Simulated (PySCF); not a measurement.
Gas-phase reaction: 4 CH3COOH = C4H8 (1-butene) + 4 HCOOH

Method: PySCF energies plus ideal-gas RRHO corrections (1 bar). 'Table' is the NASA 1993 thermochemical table (part measured, part estimated). † marks an energy on the PBE0/def2-TZVP geometry and frequencies; other levels use their own. MP2 freezes the core. All species are closed-shell singlets. B3LYP is the form with VWN-RPA correlation. MP2 isn't extrapolated to the basis-set limit.

```tsv
level	ΔH°(298 K), kJ
table	214.2
B3LYP/def2-TZVP†	197.8
HF/def2-TZVP†	…
MP2/def2-SVP†	…
PBE/def2-SVP	220.1
PBE/def2-TZVP†	…
PBE0/def2-QZVP†	226.5
PBE0/def2-SVP†	…
ωB97M-V/def2-TZVP†	221.6
```

Question: Complete the blanks.

Answer: 
- HF/def2-TZVP†, ΔH°(298 K), kJ: 207.0
- MP2/def2-SVP†, ΔH°(298 K), kJ: 215.7
- PBE/def2-TZVP†, ΔH°(298 K), kJ: 209.0
- PBE0/def2-SVP†, ΔH°(298 K), kJ: 240.4
